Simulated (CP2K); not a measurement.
**GFN2-xTB run of C2H3F2S− (SMILES FC(F)C[S-])**

What is the vertical electron affinity of C2H3F2S− at GFN2-xTB? 

The results are computed with CP2K 2026.2.

2 further runs of the same task are left out: 2 set aside as unsound or not needed.

## Step 1: The system as given

C2H3F2S−: 8 atoms, total charge -1, spin state singlet. SMILES: `FC(F)C[S-]`. The shape is that of a GFN2-xTB optimisation. This is one conformer, not always the lowest.

Bond lengths: F1–C2 1.361 Å, C2–F3 1.386 Å, C2–C4 1.510 Å, C4–S5 1.804 Å, C2–H6 1.098 Å, C4–H7 1.097 Å, C4–H8 1.096 Å. Some angles: F1–C2–F3 103.5°, F1–C2–C4 113.2°, F3–C2–C4 112.5°, C2–C4–S5 109.5°, F1–C2–H6 107.9°, F3–C2–H6 107.0°, C4–C2–H6 112.1°, C2–C4–H7 107.8°, C2–C4–H8 109.6°, S5–C4–H7 109.7°.

## Step 2: Energy and gradient at GFN2-xTB

Contents of mol.inp:

```
&GLOBAL
 PROJECT mol
 RUN_TYPE ENERGY_FORCE
 PRINT_LEVEL MEDIUM
&END GLOBAL

&FORCE_EVAL
 METHOD Quickstep
 &DFT
  CHARGE -1
  &QS
   METHOD XTB
   EPS_DEFAULT 1.0E-10
   &XTB
    GFN_TYPE TBLITE
    &TBLITE
     METHOD GFN2
    &END TBLITE
    CHECK_ATOMIC_CHARGES F
   &END XTB
  &END QS
  ! isolated system
  &POISSON
   PERIODIC NONE
   POISSON_SOLVER ANALYTIC
  &END POISSON
  &SCF
   SCF_GUESS ATOMIC
   EPS_SCF 1.0E-07
   MAX_SCF 150
   ADDED_MOS 8
   &DIAGONALIZATION
    ALGORITHM STANDARD
   &END DIAGONALIZATION
   &MIXING
    METHOD DIRECT_P_MIXING
    ALPHA 0.4
   &END MIXING
   &SMEAR ON
    METHOD FERMI_DIRAC
    ELECTRONIC_TEMPERATURE [K] 300
   &END SMEAR
  &END SCF
  &PRINT
   &MOMENTS
    PERIODIC F
    REFERENCE COM
    MAX_MOMENT 1
   &END MOMENTS
   &MO ON
    ENERGIES T
    OCCUPATION_NUMBERS T
    NDIGITS 6
    &EACH
     QS_SCF 0
    &END EACH
    ADD_LAST NUMERIC
   &END MO
   &HIRSHFELD OFF
   &END HIRSHFELD
  &END PRINT
 &END DFT
 ! atoms, cell and kinds
 &SUBSYS
  &CELL
   ABC 12.5 12.5 13.1
   PERIODIC NONE
  &END CELL
  &COORD
   SCALED T
   F    0.45967880   0.46417520   0.61982824
   C    0.52439080   0.47824000   0.53737557
   F    0.60146280   0.39941600   0.54901450
   C    0.46579320   0.46970800   0.43692519
   S    0.42051000   0.60058400   0.39809847
   H    0.56504360   0.55560080   0.54596794
   H    0.52198120   0.43796880   0.38017176
   H    0.39853720   0.41408320   0.44472137
  &END COORD
 &END SUBSYS
 &PRINT
  &FORCES ON
  &END FORCES
 &END PRINT
&END FORCE_EVAL
```

On the command line:

```console
$ OMP_NUM_THREADS=1 cp2k.psmp mol.inp > mol.out
```

The log of the run:

```text
CP2K| version string:                                       CP2K version 2026.2
[...]
 GLOBAL| Method name                                                        CP2K
[...]
 GLOBAL| Run type                                                   ENERGY_FORCE
[...]
                             - Atoms:                                          8
[...]
                             - Spherical basis functions:                     28
[...]
 Number of electrons:                                                         32
[...]
  *** SCF run converged in    13 steps ***
[...]
  Fermi energy:                                                -0.00191171093526
[...]
 TB_DIPOLE| Moment [Debye]          2.60550094      -3.32237878       3.18611347
 TB_DIPOLE| Derivative [a.u.]       0.00000000       0.00000000       0.00000000
[...]
 ENERGY| Total FORCE_EVAL ( QS ) energy [hartree]            -18.744562604240912
 FORCES| Atomic forces [hartree/bohr]
 FORCES|   Atom     x               y               z               |f|
 FORCES|      1 -6.49325193E-05  4.94758553E-05 -1.58390662E-06   8.16492564E-05
 FORCES|      2  3.27182166E-05 -1.51432189E-04 -1.69189291E-04   2.29406203E-04
 FORCES|      3 -6.75243947E-05  1.54887890E-04 -3.18718779E-05   1.71946558E-04
 FORCES|      4  1.50241275E-04 -2.50298931E-04  2.99489866E-04   4.18229812E-04
 FORCES|      5 -9.44829075E-05  1.46913436E-04 -4.70200898E-05   1.80890758E-04
 FORCES|      6  8.81938561E-06 -5.83573153E-05  3.00452477E-05   6.62274469E-05
 FORCES|      7  1.50360686E-05  8.55229157E-07 -7.34431681E-05   7.49714194E-05
 FORCES|      8  2.01248762E-05  1.07956025E-04 -6.42678036E-06   1.10003716E-04
 FORCES| Sum    -5.64123943E-17 -5.46437895E-17  9.71377384E-18
 FORCES| Total atomic force                                       7.91369658E-17
[...]
```

Run time: 0.97 s. Hardware: 1 thread of Intel Xeon 6975P-C (Granite Rapids), shared host; peak memory 0.19 GiB.

## Step 3: Doublet [C2H3F2S]2−

Contents of job.inp:

```
&GLOBAL
 PROJECT_NAME job
 RUN_TYPE ENERGY_FORCE
 PRINT_LEVEL MEDIUM
&END GLOBAL
&FORCE_EVAL
 METHOD Quickstep
 &DFT
  CHARGE -2
  MULTIPLICITY 2
  UKS T
  &QS
   METHOD XTB
   EPS_DEFAULT 1.0E-10
   &XTB
    GFN_TYPE TBLITE
    &TBLITE
     METHOD GFN2
    &END TBLITE
    CHECK_ATOMIC_CHARGES F
   &END XTB
  &END QS
  &POISSON
   PERIODIC NONE
   POISSON_SOLVER ANALYTIC
  &END POISSON
  &SCF
   SCF_GUESS ATOMIC
   EPS_SCF 1.0E-07
   MAX_SCF 150
   ADDED_MOS 2
   &DIAGONALIZATION
    ALGORITHM STANDARD
   &END DIAGONALIZATION
   &MIXING
    METHOD DIRECT_P_MIXING
    ALPHA 0.4
   &END MIXING
   &SMEAR ON
    METHOD FERMI_DIRAC
    ELECTRONIC_TEMPERATURE [K] 300
   &END SMEAR
  &END SCF
  &PRINT
   &MOMENTS
    PERIODIC F
    REFERENCE COM
    MAX_MOMENT 1
   &END MOMENTS
   &MO ON
    ENERGIES T
    OCCUPATION_NUMBERS T
    NDIGITS 6
    &EACH
     QS_SCF 0
    &END EACH
    ADD_LAST NUMERIC
   &END MO
   &HIRSHFELD OFF
   &END HIRSHFELD
  &END PRINT
 &END DFT
 &SUBSYS
  &CELL
   ABC [angstrom] 12.5 12.5 13.1
   PERIODIC NONE
  &END CELL
  &COORD
   SCALED T
   F    0.45967880   0.46417520   0.61982824
   C    0.52439080   0.47824000   0.53737557
   F    0.60146280   0.39941600   0.54901450
   C    0.46579320   0.46970800   0.43692519
   S    0.42051000   0.60058400   0.39809847
   H    0.56504360   0.55560080   0.54596794
   H    0.52198120   0.43796880   0.38017176
   H    0.39853720   0.41408320   0.44472137
  &END COORD
 &END SUBSYS
 &PRINT
  &FORCES ON
  &END FORCES
 &END PRINT
&END FORCE_EVAL
```

On the command line:

```console
$ OMP_NUM_THREADS=1 cp2k.psmp job.inp > job.out
```

The log of the run:

```text
CP2K| version string:                                       CP2K version 2026.2
[...]
 GLOBAL| Method name                                                        CP2K
[...]
 GLOBAL| Run type                                                   ENERGY_FORCE
[...]
                             - Atoms:                                          8
[...]
                             - Spherical basis functions:                     28
[...]
 Number of electrons:                                                         17
[...]
  *** SCF run converged in    16 steps ***
[...]
  Fermi energy:                                                 0.26740212998417
[...]
 TB_DIPOLE| Moment [Debye]          4.66097237      -5.80280786       7.37878710
 TB_DIPOLE| Derivative [a.u.]       0.00000000       0.00000000       0.00000000
[...]
 ENERGY| Total FORCE_EVAL ( QS ) energy [hartree]            -18.599835165709180
 FORCES| Atomic forces [hartree/bohr]
 FORCES|   Atom     x               y               z               |f|
 FORCES|      1 -3.16940275E-03 -2.18247145E-03  1.29090873E-02   1.34704428E-02
 FORCES|      2 -3.79974803E-02  1.21594969E-02 -3.42576131E-02   5.25856057E-02
 FORCES|      3  4.02538656E-02 -3.04468773E-02  1.85874973E-02   5.37855100E-02
 FORCES|      4  2.74426884E-02 -5.71853923E-02  3.76387736E-02   7.37559999E-02
 FORCES|      5 -3.31479360E-02  1.01794409E-01 -3.29801609E-02   1.12020437E-01
 FORCES|      6  3.30624732E-03  2.23640479E-03 -1.44084384E-03   4.24367867E-03
 FORCES|      7  8.95554776E-03 -9.25310783E-03 -4.43676995E-03   1.36200869E-02
 FORCES|      8 -5.64352999E-03 -1.71224615E-02  3.98002964E-03   1.84626313E-02
 FORCES| Sum     6.93889390E-18 -1.04083409E-17 -2.08166817E-17
 FORCES| Total atomic force                                       2.42861287E-17
[...]
```

Run time: 1 s. Hardware: 1 thread of Intel Xeon 6975P-C (Granite Rapids), shared host; peak memory 0.19 GiB.

## Step 4: Results

At GFN2-xTB:

| quantity | value |
| --- | --- |
| singlet C2H3F2S−: total energy | -18.74456 Eh |
| singlet C2H3F2S−: HOMO energy | -3.30 eV |
| singlet C2H3F2S−: LUMO energy | 0.83 eV |
| singlet C2H3F2S−: HOMO–LUMO gap | 4.12 eV |
| singlet C2H3F2S−: largest force on an atom | 0.022 eV/Å |
| doublet [C2H3F2S]2−: total energy | -18.59984 Eh |
| doublet [C2H3F2S]2−: HOMO energy (highest over α and β) | 7.04 eV |
| doublet [C2H3F2S]2−: LUMO energy (lowest over α and β) | 7.51 eV |
| doublet [C2H3F2S]2−: largest force on an atom | 5.760 eV/Å |
| vertical electron affinity (to the doublet dianion) | -3.938 eV |

The HOMO (doublet [C2H3F2S]2−) lies at positive energy, 7.04 eV: the electron is unbound at this level or held by a compact basis; values depend on the basis.
